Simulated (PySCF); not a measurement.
# Cost against result

Saddle point of CH₅NO₂S, singlet (CH₃NOS ([NH][C]([OH])[SH]) + H₂O → CH₃NOS ([NH2][C]([O])[SH]) + H₂O; bonds formed: H1–O7, N5–H6; bonds broken: H1–O2, H6–O7), PBE0-D4/def2-TZVP structure:

| atom | x (Å) | y (Å) | z (Å) |
| --- | --- | --- | --- |
| H1 | -1.2608 | 0.2941 | 0.3390 |
| O2 | -0.2955 | 0.4226 | 1.0533 |
| C3 | 0.6810 | 0.1020 | 0.2957 |
| S4 | 2.3100 | 0.1734 | 0.9739 |
| N5 | 0.4932 | -0.2689 | -0.9363 |
| H6 | -0.8292 | -0.1997 | -1.1152 |
| O7 | -1.8785 | 0.0741 | -0.6909 |
| H8 | 1.9006 | 0.6053 | 2.1759 |
| H9 | 1.3081 | -0.4933 | -1.4844 |
| H10 | -2.4288 | -0.7096 | -0.6111 |

Barriers are electronic and count from the start structure reached by relaxing down the imaginary mode.

Computed with PySCF 2.14 with density fitting (its default auxiliary sets; JK sets also for MP2 and CCSD(T)) (basis: as named in each row); correlated methods freeze the cores. B3LYP uses VWN-RPA correlation. Extrapolation: Hartree–Fock as exp(−7.88 √X), correlation as X^−2.97.

Times are rough, for one single point on 4 threads of a shared host (Arm Neoverse V2).

The estimate by CCSD(T) at an estimated basis limit (MP2 extrapolated from triple and quadruple zeta, plus CCSD(T) − MP2 in triple zeta) is 48.1 kJ/mol.

| method | basis | time (s) | barrier (kJ/mol) | method less estimate |
| --- | --- | --- | --- | --- |
| HF | STO-3G | under 1 | 38.8 | -9.3 |
| B3LYP-D4 | 6-31G | 4 | 12.0 | -36.1 |
| PBE0-D4 | def2-SVP | 6 | 22.2 | -25.9 |
| PBE-D4 | def2-SVP | 6 | 8.9 | -39.2 |
| MP2 | def2-QZVPP | 8 | 39.6 | -8.5 |
| SPW92 | def2-TZVPP | 14 | -5.2 | -53.3 |
| PBE0-D4 | def2-TZVPP | 16 | 31.8 | -16.3 |
| B3LYP-D4 | def2-TZVPP | 16 | 39.3 | -8.8 |
| BHLYP-D4 | def2-TZVPP | 17 | 53.9 | 5.8 |
| PBE-D4 | def2-TZVPP | 18 | 20.3 | -27.8 |
| r2SCAN-D4 | def2-TZVPP | 45 | 24.9 | -23.2 |
| CCSD(T) | def2-SVP | 47 | 45.9 | -2.2 |
| wB97M-V | def2-TZVPP | 210 | 45.2 | -2.9 |
| CCSD(T) | def2-TZVPP | 1200 | 47.6 | -0.5 |

All methods are single points on the PBE0-D4 structures; a negative value means that the method puts the saddle structure below the start.

The T1 diagnostic stays at or below 0.015.

Labels in which every atom is bracketed show which atoms are joined, not bond orders.
